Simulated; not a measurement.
## Worked example: the step energy

An elementary step of CH5NO2S, singlet (CH₃NOS ([NH][C]([OH])[SH]) + H₂O → CH₃NOS ([NH2][C]([O])[SH]) + H₂O; H–O, H–O broken or loosened, H–O, N–H formed or tightened). “Start” and “end” are the PBE0-D4/def2-TZVP structures reached by relaxing down either side of its saddle point, with the molecules still in contact.

Computed with an electronic-structure code (basis: def2-TZVPP and def2-QZVPP); correlated methods freeze the cores.

Energies in eV:

| quantity | end | start |
| --- | --- | --- |
| Hartree–Fock, triple zeta (X = 3) | -17486.88451 | -17486.20076 |
| Hartree–Fock, quadruple zeta (X = 4) | -17487.49858 | -17486.81318 |
| MP2 correlation, X = 3 | -28.31517 | -28.46774 |
| MP2 correlation, X = 4 | -30.54056 | -30.68938 |
| CCSD(T) correlation, X = 3 | -30.25655 | -30.42952 |

Question: Work out the step energy at the basis limit: extrapolate Hartree–Fock as E(X) = E∞ + A exp(−7.88 √X) and the MP2 correlation as E(X) = E∞ + B X^−2.97 (the exponents that Neese and Valeev fitted for def2-TZVPP and QZVPP), then add CCSD(T) − MP2 in triple zeta.

Answer: Each step is linear, so take the differences first (end − start): Hartree–Fock -0.68375 (X = 3) and -0.68540 (X = 4); MP2 correlation 0.15257 and 0.14882; CCSD(T) correlation 0.17297.
Two points give E∞ = E(4) + w [E(4) − E(3)], with w = 1/(exp(7.88 (2 − √3)) − 1) = 0.1377 for Hartree–Fock and w = 1/((4/3)^2.97 − 1) = 0.7407 for the correlation.
Hartree–Fock: -0.68540 + 0.1377 × (-0.00165) = -0.6856 eV.
MP2 correlation: 0.14882 + 0.7407 × (-0.00375) = 0.1460 eV.
CCSD(T) − MP2: 0.17297 − 0.15257 = 0.0204 eV.
Sum: -0.6856 + 0.1460 + 0.0204 = -0.5192 eV, or -11.97 kcal/mol. Plain CCSD(T) in triple zeta gives -0.5108 eV, so the larger basis shifts the result by -0.0084 eV.

T1 diagnostic: at most 0.015.

Labels in which every atom is bracketed show which atoms are joined, not bond orders.

For scale, one of the runs: CCSD(T)/def2-TZVPP, 236 basis functions (an equivalent command: `dft run in.yaml --threads 4`). Time: 2.8 min of wall clock on 4 CPU threads; the host was shared. Peak host memory: 4.6 GiB.
